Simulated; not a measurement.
Spectroscopic constants of H₂, closed-shell singlet (the spin of the measured ground state).

D_e counts from the fitted minimum to each atom's lowest state at the same level, without counterpoise. The singlet is restricted.

CBS: X⁻³ extrapolation of the correlation energy, Hartree–Fock from the larger set.

Run with an electronic-structure code (Gaussian basis) for Hartree–Fock, density functionals and correlated methods. Each number belongs to the level named beside it.

PBE/def2-TZVPP gives 104.74 kcal/mol for the bond energy D_e.

Where do these levels fall relative to PBE: r2SCAN/def2-TZVPP, B3LYP/def2-TZVPP, wB97M-V/def2-TZVPP, B2PLYP/def2-TZVPP, CCSD(T)/CBS(aug-cc-pVQZ, aug-cc-pV5Z).

r2SCAN/def2-TZVPP 2.83; B3LYP/def2-TZVPP 5.51; wB97M-V/def2-TZVPP 3.89; B2PLYP/def2-TZVPP 3.64; CCSD(T)/CBS(aug-cc-pVQZ, aug-cc-pV5Z) 4.77 kcal/mol. 5 of 5 lie above PBE; the widest gap is to B3LYP/def2-TZVPP. Against measured D0 [from 0 K enthalpies of formation in NIST CCCBDB] plus the zero-point energy at CCSD(T)/CBS(aug-cc-pVQZ, aug-cc-pV5Z); spin–orbit terms not removed, 109.45 kcal/mol, PBE is off by -4.71 kcal/mol.

The program is a code for electronic structure.
